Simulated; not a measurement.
The input, for the program:

```yaml
crystal:
  periodic: [false, false, false]
  atoms:
    - {symbol: Ga, position_ang: [0.000003, -0.103875, 2.969894]}
    - {symbol: Al, position_ang: [0.000007, 0.050288, 0.381450]}
    - {symbol: N, position_ang: [0.000003, -0.311424, -1.296778]}
    - {symbol: H, position_ang: [-0.000013, 0.365010, -2.054566]}
basis:
  gaussian: {orbitals: cc-pVDZ}
magnetization: {spin_polarized: false, initial_magnetization: 2}
hamiltonian: {xc: {name: r2SCAN}}
correlation: {method: ccsd_t, electrons: outside_noble_gas}
accuracy: high
scf: {lower_state_search: off}
```

```sh
$ dft run in.yaml --threads 1 --pin off --events-out ev --progress --plain --max-ram 2393MiB
```

Problem. Roughly how long does this take on 1 thread of Arm Neoverse V1, shared host, and how much host memory?

Solution. 19 s wall and 0.26 GiB.

```
these checks for a lower state are left out or cut short: stability, starts, cluster_reference, orbital_swaps, neighbouring_geometries, increment
1292 factors; integrals over basis functions are off by at most 4.4e-9 eV
mean field evaluation 1: about -60460.2366 eV, gradient 7.5e1 eV
mean field evaluation 2: about -60460.2343 eV, gradient 7.5e1 eV
mean field evaluation 4: about -60452.6455 eV, gradient 5.3e1 eV
mean field evaluation 8: about -60475.6188 eV, gradient 4.2e0 eV
mean field evaluation 16: about -60475.6865 eV, gradient 8.2e-2 eV
mean field -60475.68651813 eV, -2222.4404876487 hartree, gradient 2.6e-8 eV, S^2 2.000000; 0 other end points of the search recorded, 0 dependent functions left out
20 core orbitals not correlated: weight in the atoms' cores, before any rotation towards them, 0.999 or more for the frozen orbitals, at most 0.000 for the correlated occupied ones
reference -60410.09946597 eV, -2220.0302079384 hartree; 7, 5 occupied and 37, 39 virtual orbitals, 1292 factors
second order -8.27701348 eV of doubles, -0.51958615 eV of singles
cycle   1  -7.99601858 eV  change    2.3e-1 eV  update   1.5e-1
cycle   2  -8.57826686 eV  change   -5.8e-1 eV  update   7.4e-2
cycle   3  -8.52408888 eV  change    5.4e-2 eV  update   4.3e-2
cycle   4  -8.60494472 eV  change   -8.1e-2 eV  update   1.4e-2
cycle   5  -8.62892775 eV  change   -2.4e-2 eV  update   5.5e-3
...
cycle  28  -8.62344751 eV  change   -8.8e-9 eV  update   2.8e-8
cycle  29  -8.62344754 eV  change   -2.4e-8 eV  update   1.6e-8
cycle  30  -8.62344753 eV  change    5.3e-9 eV  update   9.5e-9
cycle  31  -8.62344754 eV  change   -3.7e-9 eV  update   5.9e-9
cycle  32  -8.62344753 eV  change    3.3e-9 eV  update   4.3e-9
cycle  33  -8.62344753 eV  change   4.2e-10 eV  update   3.5e-9
cycle  34  -8.62344753 eV  change  -1.5e-10 eV  update   2.8e-9
cycle  35  -8.62344753 eV  change   2.8e-10 eV  update   2.2e-9
cycle  36  -8.62344753 eV  change   6.1e-10 eV  update   1.7e-9
cycle  37  -8.62344753 eV  change  -4.1e-10 eV  update   1.2e-9
perturbative correction -0.51383251 eV, -0.0188829966 hartree
WARN: these amplitudes may be one of several solutions (largest doubles amplitude 0.06, level shift 1.54 eV)
Total energy: -60419.23674602 eV, -2220.3659967866 hartree
Checks for a lower state left out: stability, starts, cluster_reference, orbital_swaps, neighbouring_geometries, increment
```
